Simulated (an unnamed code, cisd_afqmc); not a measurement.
System: ClF, charge 0, singlet. ClF (SMILES FCl).
wB97X-D3(BJ)/def2-SVP geometry:
```xyz
2

F      0.0000     0.0000    -1.0748
Cl     0.0000     0.0000     0.5690
```

Total energies in cc-pV(D+d)Z, 14 correlated electrons, 6 frozen orbitals. UHF or UKS for unpaired electrons; spin-orbit terms are left out. Cores are frozen in correlated methods. No relativity. AFQMC/CISD: phaseless, guided by CISD from CCSD amplitudes; bars are statistical, one sigma. Outlying blocks are dropped, and bars are widened where a walk drifts. Over all cases where full CI ran beside it in this data, AFQMC minus full CI had a median of +0.1 mEh and passed +0.4 mEh in a tenth of the cases.

```csv
method,program,energy (Eh),minus AFQMC/CISD (mEh)
HF,unnamed code,-558.84703,356.1 ± 0.2
MP2,unnamed code,-559.17670,26.4 ± 0.2
CCSD,unnamed code,-559.19477,8.4 ± 0.2
CCSD(T),unnamed code,-559.20196,1.2 ± 0.2
AFQMC/CISD,cisd_afqmc,-559.2031 ± 0.0002,0.0
```

The unnamed code is a first-principles code.
